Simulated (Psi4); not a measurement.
# CH3LiS (SMILES [Li][S]C) at HF/def2-TZVP (sweep point 3)

Aim: the vertical ionisation energy of CH3LiS at HF/def2-TZVP (sweep point 3), from 2 runs. 

The results are computed with Psi4 1.11.

### 1 Starting point

The species is CH3LiS (6 atoms), meant as a singlet with charge 0. SMILES: `[Li][S]C`. The shape is that of a PBE0-D4/def2-TZVP optimisation.

Bond lengths: Li1–S2 2.134 Å, S2–C3 1.823 Å, C3–H4 1.092 Å, C3–H5 1.091 Å, C3–H6 1.092 Å. Angles: Li1–S2–C3 108.6°, S2–C3–H4 112.0°, S2–C3–H5 108.5°, S2–C3–H6 111.8°, H4–C3–H5 107.8°, H4–C3–H6 108.8°, H5–C3–H6 107.8°.

### 2 A single-point energy at HF/def2-TZVP (sweep point 3)

Input file ch3lis.in:

```
memory 1600 mb

molecule {
  0 1
  Li    -0.494400    -2.350700     1.017300
  S     -1.086700    -0.738300    -0.248500
  C      0.207600     0.544000    -0.201600
  H      1.180800     0.155200    -0.507000
  H     -0.067000     1.338000    -0.897700
  H      0.301800     0.987700     0.791300
  symmetry c1
}

set {
  basis    def2-TZVP
  puream   true
  scf_type pk
}

energy('scf')
print_variables()
```

On the command line:

```
$ psi4 -i ch3lis.in -o ch3lis.out -n 1
```

ch3lis.out, shortened:

```text
[...]
  Running in c1 symmetry.
[...]
  Nuclear repulsion =   64.113171438526038
[...]
  Multiplicity = 1
[...]
  Nalpha       = 14
  Nbeta        = 14
[...]
    Number of basis functions: 100
[...]
   @RHF iter   1:  -444.55924812283558   -5.73397e-01   3.86361e-03 DIIS/ADIIS
[...]
   @RHF iter   8:  -444.64497466306125   -1.36526e-07   5.87674e-07 DIIS
[...]
    Orbital Energies [Eh]
    ---------------------
    Doubly Occupied:
       1A    -91.848403     2A    -11.210855     3A     -8.854069
       4A     -6.535828     5A     -6.534749     6A     -6.534608
       7A     -2.468637     8A     -0.959945     9A     -0.769841
      10A     -0.540633    11A     -0.539857    12A     -0.425712
      13A     -0.304882    14A     -0.281587
[...]
  @RHF Final Energy:  -444.64497466306125
   => Energetics <=
    Nuclear Repulsion Energy =             64.1131714385260381
    One-Electron Energy =                -741.8972445974725360
    Two-Electron Energy =                 233.1390984958852641
    Total Energy =                       -444.6449746630612481
[...]
 Multipole Moments:
 ------------------------------------------------------------------------------------
     Multipole            Electronic (a.u.)      Nuclear  (a.u.)        Total (a.u.)
 ------------------------------------------------------------------------------------
 L = 1.  Multiply by 2.5417464519 to convert [e a0] to [Debye]
 Dipole X            :         -1.9293644            2.9659823            1.0366179
 Dipole Y            :         -7.5309285            5.6436738           -1.8872548
 Dipole Z            :          3.1094360           -1.4244407            1.6849954
 Magnitude           :                                                    2.7341391
[...]
```

It took 3.9 s on 1 thread of Intel Xeon 6975P-C (Granite Rapids), shared host; peak memory 0.38 GiB.

### 3 The doublet cation, same level

Input file job.in:

```
memory 1.6 GB

molecule {
  1 2
  Li    -0.494400    -2.350700     1.017300
  S     -1.086700    -0.738300    -0.248500
  C      0.207600     0.544000    -0.201600
  H      1.180800     0.155200    -0.507000
  H     -0.067000     1.338000    -0.897700
  H      0.301800     0.987700     0.791300
  units angstrom
  symmetry c1
}

set reference uhf
set puream true
set scf_type pk
set maxiter 150

result, w = energy('hf/def2-TZVP', return_wfn=True)
```

On the command line:

```
$ psi4 -i job.in -o job.out -n 1
```

job.out, shortened:

```text
[...]
  Running in c1 symmetry.
[...]
  Nuclear repulsion =   64.113171438526038
[...]
  Multiplicity = 2
[...]
  Nalpha       = 14
  Nbeta        = 13
[...]
    Number of basis functions: 100
[...]
   @UHF iter   1:  -444.35955151671004   -3.73701e-01   2.83858e-03 ADIIS/DIIS
[...]
   @UHF iter  10:  -444.41622461159392   -5.24400e-08   6.91448e-07 DIIS
[...]
   @S^2 Observed:                7.641057407E-01
[...]
    Orbital Energies [Eh]
    ---------------------
    Alpha Occupied:
       1A    -92.180971     2A    -11.438835     3A     -9.185681
       4A     -6.881966     5A     -6.863285     6A     -6.862240
       7A     -2.694753     8A     -1.241698     9A     -1.058101
      10A     -0.783317    11A     -0.770057    12A     -0.700098
      13A     -0.640263    14A     -0.599946
    Alpha Virtual:
      15A     -0.146694    16A     -0.094832    17A     -0.084238
      18A     -0.038746    19A      0.004443    20A      0.022195
      21A      0.070689    22A      0.073430    23A      0.075342
      24A      0.142382    25A      0.163082    26A      0.199312
[...]
  @UHF Final Energy:  -444.41622461159392
   => Energetics <=
    Nuclear Repulsion Energy =             64.1131714385260381
    One-Electron Energy =                -734.1308044619753446
    Two-Electron Energy =                 225.6014084118554024
    Total Energy =                       -444.4162246115939183
  UHF NO Occupations:
  HONO-2 :   12  A 1.9994624
  HONO-1 :   13  A 1.9941549
[...]
 Multipole Moments:
 ------------------------------------------------------------------------------------
     Multipole            Electronic (a.u.)      Nuclear  (a.u.)        Total (a.u.)
 ------------------------------------------------------------------------------------
 L = 1.  Multiply by 2.5417464519 to convert [e a0] to [Debye]
 Dipole X            :         -2.1704931            2.9659823            0.7954892
 Dipole Y            :         -7.6415173            5.6436738           -1.9978436
 Dipole Z            :          3.0319094           -1.4244407            1.6074688
 Magnitude           :                                                    2.6847976
[...]
```

Run time: 3.9 s. Hardware: 1 thread of Intel Xeon 6975P-C (Granite Rapids), shared host; peak memory 0.39 GiB.

### 4 Results

Level: HF/def2-TZVP (sweep point 3).

| quantity | value |
| --- | --- |
| singlet CH3LiS: total energy | -444.64497 Eh |
| singlet CH3LiS: dipole moment | 6.95 D |
| singlet CH3LiS: HOMO energy | -7.66 eV |
| singlet CH3LiS: LUMO energy | -0.04 eV |
| singlet CH3LiS: HOMO–LUMO gap | 7.62 eV |
| doublet cation: total energy | -444.41622 Eh |
| doublet cation: HOMO energy (highest over α and β) | -15.83 eV |
| doublet cation: LUMO energy (lowest over α and β) | -5.09 eV |
| doublet cation: ⟨S²⟩ | 0.764 |
| vertical ionisation energy (to the doublet cation) | 6.225 eV |

**Reading.** Removing an electron at fixed nuclei costs 6.22 eV (601 kJ/mol). The negative HOMO energy of the first species, 7.66 eV, lies 1.44 eV above that difference.
